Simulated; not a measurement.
Input (LC-wPBE/def2-TZVPD):

Input:
```yaml
crystal:
  periodic: [false, false, false]
  atoms:
    - {symbol: N, position_ang: [-1.12319503, 0.17225040, 0.04963958]}
    - {symbol: N, position_ang: [-0.07168734, -0.38274060, -0.13869766]}
    - {symbol: O, position_ang: [1.04552207, 0.18417893, 0.07792581]}
basis:
  gaussian:
    orbitals: def2-TZVPD
hamiltonian:
  xc: {name: LC-wPBE}
magnetization: {spin_polarized: true, initial_magnetization: 2}
output: {forces: true}
```

Output:

```
WARN dft: RAYON_NUM_THREADS=1 ignored (pool sized by the plan → 1); use --threads N
Functional definition: LC-wPBE
integrals: 0.03 GiB planned
542 factors; their error is unknown
integrals: 0.06 GiB planned
178 factors; integrals over basis functions are off by at most 1.1e-4 eV
mean field: 0.36 GiB planned
mean field evaluation 1: about -5019.1714 eV, gradient 1.9e1 eV
mean field evaluation 2: about -5019.2415 eV, gradient 2.2e1 eV
mean field evaluation 4: about -5020.7110 eV, gradient 1.2e0 eV
mean field evaluation 8: about -5020.7396 eV, gradient 1.7e-1 eV
mean field evaluation 16: about -5020.7349 eV, gradient 2.9e-3 eV
mean field evaluation 32: about -5020.7145 eV, gradient 1.9e0 eV
mean field -5020.73491067 eV, -184.5086047909 hartree, gradient 3.2e-5 eV, S^2 2.007624; 1 other end points of the search recorded, 0 dependent functions left out
the calculation of the forces begins
reference -5020.73491068 eV, -184.5086047911 hartree; 12, 10 occupied and 102, 104 virtual orbitals, 542 factors
Total energy: -5020.73491068 eV, -184.5086047911 hartree
Atom 0 at    -1.123195     0.172250     0.049640 Å, force     0.920833    -0.330098    -0.108752 eV/Å
Atom 1 at    -0.071687    -0.382741    -0.138698 Å, force    -0.146574     0.576236     0.206001 eV/Å
Atom 2 at     1.045522     0.184179     0.077926 Å, force    -0.774259    -0.246138    -0.097250 eV/Å
Dipole moment:     0.081551    -0.069306    -0.024069 e Å
```
